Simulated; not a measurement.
Reactions of `C=NC(=N)O`.

Program: an electronic-structure code. Geometries: PBE0-D4/def2-TZVP. ΔE: electronic, gas phase. CBS: MP2 limit from def2 TZ/QZ plus the TZ coupled-cluster correction, frozen cores. This one scheme is used for every species, atoms too. DFT in def2-TZVPP. B3LYP here is the variant with VWN-RPA as its local correlation; programs differ in this. No spin–orbit coupling; open shells (•) take unrestricted orbitals. Spin–orbit coupling would lower the free atoms: a little for C, O. Each species was taken in one conformer, which may not be the lowest.

```
                              reaction  B3LYP-D4 (eV)  LDA (SPW92) (eV)  HF/CBS(def2) (eV)  CCSD/CBS(def2) (eV)  CCSD(T)/CBS(def2) (eV)
             `C=NC(=N)O` → `N=C=C(N)O`           1.15              1.00               1.46                 1.24                    1.24
     `C=NC(=N)O` + H₂ → `N=CO` + `C=N`          -0.37             -0.18              -0.56                -0.46                   -0.40
            `C=NC(=N)O` → `NC1(O)C=N1`           1.49              1.24               1.59                 1.31                    1.31
 `C=NC(=N)O` + H–F → `C=NC(=N)F` + H₂O           0.27              0.34               0.24                 0.31                    0.32
`C=NC(=N)O` + HCl → `N=C(O)Cl` + `C=N`           0.34              0.40               0.45                 0.38                    0.37
 `C=NC(=N)O` → 2 C• + 4 H• + 2 N• + O•          38.31             45.31              24.66                37.09                   37.98
     `C=NC(=N)O` + H₂ → `C=NC=N` + H₂O          -0.27             -0.05              -0.40                -0.42                   -0.38
```

Largest T1 diagnostic: 0.015, for `C=NC(=N)O`.

Wall-clock times of runs on species here (2 to 9 atoms): PBE0-D4/def2-TZVPP single point (12 runs), 0.05 to 3.2 s each; B3LYP-D4/def2-TZVPP single point (12 runs), 0.1 to 4.9 s each; PBE0-D4/def2-TZVP relaxation (12 runs), 0.15 to 39 s each; CCSD(T)/def2-TZVPP single point (12 runs), 0.1 s to 2.3 min each; PBE0-D4/def2-TZVP vibrational analysis (12 runs), 0.15 s to 2.4 min each. They ran on 2 threads of Arm Neoverse V1 or Arm Neoverse V2 (where recorded). Some hosts were shared, and the program was a development build.
